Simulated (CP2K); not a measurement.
**MgH (SMILES [MgH]) at GFN2-xTB**

What is the energy change on altering one bond length of MgH at GFN2-xTB? 

The calculation is run with CP2K 2026.2.

2 further runs of the same task are left out: 2 set aside as unsound or not needed.

## 1. Starting point

The species is MgH (2 atoms), meant as a doublet with charge 0. SMILES: `[MgH]`. The shape is that of a PBE0-D4/def2-TZVP optimisation.

Bond lengths: Mg1–H2 1.743 Å.

## 2. The energy at GFN2-xTB

run.inp

```
&global
  project run
  run_type ENERGY
  print_level MEDIUM
&end global

&force_eval
  method Quickstep
  &dft
    multiplicity 2
    spin_polarized T
    # Quickstep
    &qs
      method XTB
      eps_default 1.0E-10
      &xtb
        gfn_type TBLITE
        &tblite
          method GFN2
        &end tblite
        check_atomic_charges F
      &end xtb
    &end qs
    # cluster boundary conditions
    &poisson
      periodic NONE
      poisson_solver ANALYTIC
    &end poisson
    # self-consistent field
    &scf
      scf_guess ATOMIC
      eps_scf 1.0E-06
      max_scf 150
      added_mos 4
      &diagonalization
        algorithm STANDARD
      &end diagonalization
      &mixing
        method DIRECT_P_MIXING
        alpha 0.4
      &end mixing
      &smear ON
        method FERMI_DIRAC
        electronic_temperature [K] 300
        fixed_magnetic_moment 1.0
      &end smear
    &end scf
    &print
      &moments
        periodic F
        reference COM
        max_moment 1
      &end moments
      &mo ON
        energies T
        occupation_numbers T
        ndigits 6
        &each
          qs_scf 0
        &end each
        add_last NUMERIC
      &end mo
      &hirshfeld OFF
      &end hirshfeld
    &end print
  &end dft
  &subsys
    # box in angstrom
    &cell
      abc 11.5 10.5 10.8
      periodic NONE
    &end cell
    &coord
      Mg    -0.742670     0.243830    -0.385720
      H      0.742670    -0.243830     0.385720
    &end coord
    &topology
      &center_coordinates
      &end center_coordinates
    &end topology
  &end subsys
&end force_eval
```

Launch:

```console
$ OMP_NUM_THREADS=1 cp2k.psmp -i run.inp > run.out 2>&1
```

Output:

```text
CP2K| version string:                                       CP2K version 2026.2
[...]
 GLOBAL| Method name                                                        CP2K
[...]
 GLOBAL| Run type                                                         ENERGY
[...]
                             - Atoms:                                          2
[...]
                             - Spherical basis functions:                     10
[...]
 Number of electrons:                                                          2
[...]
  *** SCF run converged in    12 steps ***
[...]
  Fermi energy:                                                -0.20049180434895
[...]
 TB_DIPOLE| Moment [Debye]         -2.27317388       0.74631800      -1.18061673
 TB_DIPOLE| Derivative [a.u.]       0.00000000       0.00000000       0.00000000
[...]
 ENERGY| Total FORCE_EVAL ( QS ) energy [hartree]             -0.991963466338164
[...]
```

It took 0.24 s on 1 thread of Arm Neoverse V2, shared host.

## 3. The distorted shape

molecule.inp

```
&GLOBAL
  PROJECT molecule
  RUN_TYPE ENERGY
  PRINT_LEVEL MEDIUM
&END GLOBAL

&FORCE_EVAL
  METHOD QS
  &DFT
    CHARGE 0
    MULTIPLICITY 2
    UNRESTRICTED_KOHN_SHAM T
    &QS
      METHOD XTB
      EPS_DEFAULT 1.0E-10
      &XTB
        GFN_TYPE TBLITE
        &TBLITE
          METHOD GFN2
        &END TBLITE
        CHECK_ATOMIC_CHARGES F
      &END XTB
    &END QS
    &POISSON
      PERIODIC NONE
      POISSON_SOLVER ANALYTIC
    &END POISSON
    &SCF
      SCF_GUESS ATOMIC
      EPS_SCF 1.0E-06
      MAX_SCF 150
      ADDED_MOS 4
      &DIAGONALIZATION
        ALGORITHM STANDARD
      &END DIAGONALIZATION
      &MIXING
        METHOD DIRECT_P_MIXING
        ALPHA 0.4
      &END MIXING
      &SMEAR ON
        METHOD FERMI_DIRAC
        ELECTRONIC_TEMPERATURE [K] 300
        FIXED_MAGNETIC_MOMENT 1.0
      &END SMEAR
    &END SCF
    &PRINT
      &MOMENTS
        PERIODIC F
        REFERENCE COM
        MAX_MOMENT 1
      &END MOMENTS
      &MO ON
        ENERGIES T
        OCCUPATION_NUMBERS T
        NDIGITS 6
        &EACH
          QS_SCF 0
        &END EACH
        ADD_LAST NUMERIC
      &END MO
      &HIRSHFELD OFF
      &END HIRSHFELD
    &END PRINT
  &END DFT
  &SUBSYS
    &CELL
      ABC [angstrom] 11.7 10.6 10.9
      PERIODIC NONE
    &END CELL
    &COORD
      Mg    -0.965455     0.316974    -0.501428
      H      0.742670    -0.243830     0.385720
    &END COORD
    &TOPOLOGY
      &CENTER_COORDINATES
      &END CENTER_COORDINATES
    &END TOPOLOGY
  &END SUBSYS
&END FORCE_EVAL
```

Launch:

```console
$ OMP_NUM_THREADS=1 cp2k.psmp molecule.inp > molecule.out
```

Output:

```text
CP2K| version string:                                       CP2K version 2026.2
[...]
 GLOBAL| Method name                                                        CP2K
[...]
 GLOBAL| Run type                                                         ENERGY
[...]
                             - Atoms:                                          2
[...]
                             - Spherical basis functions:                     10
[...]
 Number of electrons:                                                          2
[...]
  *** SCF run converged in    12 steps ***
[...]
  Fermi energy:                                                -0.21166045578419
[...]
 TB_DIPOLE| Moment [Debye]         -2.64810185       0.86941302      -1.37534329
 TB_DIPOLE| Derivative [a.u.]       0.00000000       0.00000000       0.00000000
[...]
 ENERGY| Total FORCE_EVAL ( QS ) energy [hartree]             -0.991586702721450
[...]
```

It took 0.22 s on 1 thread of Arm Neoverse V2, shared host.

## 4. Outcome

Level: GFN2-xTB.

| quantity | value |
| --- | --- |
| first shape: total energy | -0.99196 Eh |
| first shape: dipole moment (from atomic charges alone) | 2.67 D |
| first shape: HOMO energy (highest over α and β) | -7.52 eV |
| first shape: LUMO energy (lowest over α and β) | -6.84 eV |
| first shape: dispersion energy | -1.91 kJ/mol |
| distorted shape: total energy | -0.99159 Eh |
| distorted shape: dipole moment (from atomic charges alone) | 3.11 D |
| distorted shape: HOMO energy (highest over α and β) | -7.93 eV |
| distorted shape: LUMO energy (lowest over α and β) | -7.25 eV |
| distorted shape: dispersion energy | -2.39 kJ/mol |
| energy change with the Mg1–H2 bond stretched from 1.743 to 2.005 Å | 0.010 eV |

In words: With the Mg1–H2 bond stretched from 1.743 to 2.005 Å the energy rises by 0.01 eV (0.2 kcal/mol). The first shape isn't relaxed at this level, so the change isn't measured from a minimum. The dipole (first shape) comes from point charges on the atoms alone, without atomic dipoles, so it is partial. The dipole (distorted shape) comes from point charges on the atoms alone, without atomic dipoles, so it is partial.
